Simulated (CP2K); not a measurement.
# HNO (SMILES N=O): a chain of runs, part 2 of 2

CP2K 2026.2. The steps go on from the part before.

### 5 Energy and forces at HF/DZVP-MOLOPT-PBE0-GTH (core potential, admm exchange PBEX, admm type ADMM2) (run 4)

Input file qs.inp:

```
&GLOBAL
  PROJECT_NAME qs
  RUN_TYPE ENERGY_FORCE
  PRINT_LEVEL MEDIUM
&END GLOBAL
&FORCE_EVAL
  METHOD QS
  &DFT
    BASIS_SET_FILE_NAME BASIS_MOLOPT_UZH
    BASIS_SET_FILE_NAME BASIS_ADMM_UZH
    POTENTIAL_FILE_NAME POTENTIAL_UZH
    &QS
      METHOD GPW
      EPS_DEFAULT 1.0E-10
    &END QS
    &MGRID
      CUTOFF 400
      REL_CUTOFF 50
      NGRIDS 4
    &END MGRID
    &POISSON
      PERIODIC NONE
      POISSON_SOLVER WAVELET
    &END POISSON
    &SCF
      SCF_GUESS ATOMIC
      EPS_SCF 1.0E-06
      MAX_SCF 100
      ADDED_MOS 3
      &DIAGONALIZATION
        ALGORITHM STANDARD
      &END DIAGONALIZATION
      &MIXING
        METHOD DIRECT_P_MIXING
        ALPHA 0.4
      &END MIXING
    &END SCF
    &XC
      &XC_FUNCTIONAL NONE
      &END XC_FUNCTIONAL
      &HF
        FRACTION 1
        &SCREENING
          EPS_SCHWARZ 1.0E-09
        &END SCREENING
        &MEMORY
          MAX_MEMORY 1750
        &END MEMORY
      &END HF
    &END XC
    &AUXILIARY_DENSITY_MATRIX_METHOD
      ADMM_TYPE ADMM2
      EXCH_CORRECTION_FUNC PBEX
    &END AUXILIARY_DENSITY_MATRIX_METHOD
    &PRINT
      &MOMENTS
        PERIODIC F
        REFERENCE COM
        MAX_MOMENT 1
      &END MOMENTS
      &MO ON
        ENERGIES T
        OCCUPATION_NUMBERS T
        NDIGITS 6
        &EACH
          QS_SCF 0
        &END EACH
        ADD_LAST NUMERIC
      &END MO
      &HIRSHFELD OFF
      &END HIRSHFELD
    &END PRINT
  &END DFT
  &SUBSYS
    &CELL
      ABC 8.3 8.3 8.3
      PERIODIC NONE
    &END CELL
    &COORD
      N     -0.275940     0.297220    -0.114780
      O      0.768580     0.418030     0.466150
      H     -0.492640    -0.715240    -0.351380
    &END COORD
    &TOPOLOGY
      &CENTER_COORDINATES
      &END CENTER_COORDINATES
    &END TOPOLOGY
    &KIND N
      BASIS_SET ORB DZVP-MOLOPT-PBE0-GTH-q5
      BASIS_SET AUX_FIT admm-tz2p-q5
      POTENTIAL GTH-PBE0-q5
    &END KIND
    &KIND O
      BASIS_SET ORB DZVP-MOLOPT-PBE0-GTH-q6
      BASIS_SET AUX_FIT admm-tz2p-q6
      POTENTIAL GTH-PBE0-q6
    &END KIND
    &KIND H
      BASIS_SET ORB DZVP-MOLOPT-PBE0-GTH-q1
      BASIS_SET AUX_FIT admm-tz2p-q1
      POTENTIAL GTH-PBE0-q1
    &END KIND
  &END SUBSYS
  &PRINT
    &FORCES ON
    &END FORCES
  &END PRINT
&END FORCE_EVAL
```

On the command line:

```bash
OMP_NUM_THREADS=2 cp2k.psmp -i qs.inp -o qs.out
```

What it wrote:

```text
CP2K| version string:                                       CP2K version 2026.2
[...]
 GLOBAL| Method name                                                        CP2K
[...]
 GLOBAL| Run type                                                   ENERGY_FORCE
[...]
 DFT| Spin restricted Kohn-Sham (RKS) calculation                            RKS
 DFT| Multiplicity                                                             1
[...]
 DFT| Charge                                                                   0
[...]
 QS| Method:                                                                 GPW
[...]
 QS| Density cutoff [a.u.]:                                                200.0
[...]
 QS| Relative density cutoff [a.u.]:                                        25.0
[...]
                             - Atoms:                                          3
[...]
                             - Spherical basis functions:                     31
[...]
 Number of electrons:                                                         12
[...]
     1 P_Mix/Diag. 0.40E+00    4.0     1.06002960       -24.8117917682 -2.48E+01
[...]
    24 DIIS/Diag.  0.24E-06    1.0     0.00000088       -25.8637036312 -7.82E-13
  *** SCF run converged in    24 steps ***
[...]
  Overlap energy of the core charge distribution:               0.00000004061013
  Self energy of the core charge distribution:                -67.39812499429787
  Core Hamiltonian energy:                                     18.99817348593421
  Hartree energy:                                              28.17158531528564
  Exchange-correlation energy:                                 -0.12382177685184
  Hartree-Fock Exchange energy:                                -5.51151570189692
  Total energy:                                               -25.86370363121665
[...]
                     Mulliken Population Analysis
 #  Atom  Element  Kind  Atomic population                           Net charge
       1     N        1          4.878274                              0.121726
       2     O        2          6.184751                             -0.184751
       3     H        3          0.936975                              0.063025
 # Total charge                             12.000000                 -0.000000
[...]
  Dipole moment [Debye]
    X= -0.9008563E+00 Y= -0.1759608E+01 Z= -0.6955759E+00  Total=      2.0956113
 ENERGY| Total FORCE_EVAL ( QS ) energy [hartree]            -25.863703631216787
 FORCES| Atomic forces [hartree/bohr]
 FORCES|   Atom     x               y               z               |f|
 FORCES|      1  1.70613373E-02 -1.33523274E-03  9.34126113E-03   1.94969546E-02
 FORCES|      2 -3.06322180E-02 -1.18043361E-02 -1.83905106E-02   3.76282608E-02
 FORCES|      3  1.46968635E-02  1.50253088E-02  9.73119290E-03   2.31614727E-02
 FORCES| Sum     1.12598284E-03  1.88573998E-03  6.81943399E-04
 FORCES| Total atomic force                                       2.29976074E-03
[...]
```

It took 35 s on 2 threads of AMD EPYC 7B13 (Zen 3), shared host; peak memory 0.79 GiB.

### 6 Overview of the runs

| run | admm basis | energy (Eh) | dipole moment (D) | HOMO energy (eV) | LUMO energy (eV) | wall time |
| --- | --- | --- | --- | --- | --- | --- |
| 1 | admm-dz | -25.822177 | 2.16 | -10.69 | 1.01 | 26 s |
| 2 | admm-dzp | -25.842880 | 2.13 | -10.52 | 1.28 | 25 s |
| 3 | admm-tzp | -25.863771 | 2.10 | -11.04 | 1.78 | 30 s |
| 4 | admm-tz2p | -25.863704 | 2.10 | -11.03 | 1.80 | 35 s |

Convergence of the total energy of singlet HNO with the admm basis, against the last point:

| admm basis | from the last (mEh) | wall time |
| --- | --- | --- |
| admm-dz | +41.526 | 26 s |
| admm-dzp | +20.824 | 25 s |
| admm-tzp | -0.067 | 30 s |
| admm-tz2p | +0.000 | 35 s |

Convergence of the dipole moment of singlet HNO with the admm basis, against the last point:

| admm basis | from the last (D) | wall time |
| --- | --- | --- |
| admm-dz | +0.0597 | 26 s |
| admm-dzp | +0.0358 | 25 s |
| admm-tzp | +0.0070 | 30 s |
| admm-tz2p | +0.0000 | 35 s |

### 7 Outcome

The summary covers parts 1 to 2.

| quantity | value |
| --- | --- |
| run 4, HF/DZVP-MOLOPT-PBE0-GTH: total energy | -25.86370 Eh |
| run 4, HF/DZVP-MOLOPT-PBE0-GTH: dipole moment | 2.10 D |
| run 4, HF/DZVP-MOLOPT-PBE0-GTH: HOMO energy | -11.03 eV |
| run 4, HF/DZVP-MOLOPT-PBE0-GTH: LUMO energy | 1.80 eV |
| run 4, HF/DZVP-MOLOPT-PBE0-GTH: HOMO–LUMO gap | 12.83 eV |
| run 4, HF/DZVP-MOLOPT-PBE0-GTH: largest force on an atom | 1.935 eV/Å |

**Reading.** For the total energy of singlet HNO to stay within 10 mEh of the last point, admm-tzp is the first point of the series from which all later ones do (30 s against 35 s). For the total energy of singlet HNO to stay within 2 mEh of the last point, admm-tzp is the first point of the series from which all later ones do (30 s against 35 s). For the dipole moment of singlet HNO to stay within 0.05 D of the last point, admm-dzp is the first point of the series from which all later ones do (25 s against 35 s). For the dipole moment of singlet HNO to stay within 0.01 D of the last point, admm-tzp is the first point of the series from which all later ones do (30 s against 35 s). Over the runs the total energy spans 1.132 eV. All runs together took 1.9 min, the longest 35 s.
